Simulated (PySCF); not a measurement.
The gradient vanishes at this geometry of PH3.

```xyz
4

P     -0.0001     0.0000     0.0000
H      1.3888     0.0000     0.0000
H     -0.6945     1.2028     0.0000
H     -0.6945    -1.2028     0.0000
```
Charge 0, spin multiplicity 1.

Q: Is this stationary point a minimum or a saddle point for B3LYP-D3(BJ)/def2-SVP, restricted, density fitting as run in PySCF? Give the evidence from the Hessian.

A: First-order saddle, 1111i cm⁻¹. Modes (cm⁻¹): 1111i, 1019, 1019, 2582, 2662, 2662. The lowest imaginary mode moves mainly H2, H3, H4. Stepping along it and relaxing lowers the energy by 36.1 kcal/mol: the bonds are kept, in a shape that is pyramidal, angles summing to 279° (that point against this one: H–P 1.43 against 1.39 Å; sorted bond angles differing by up to 27°), and the point group is then C3v (minimum). Grid noise in these wavenumbers is a few cm⁻¹.
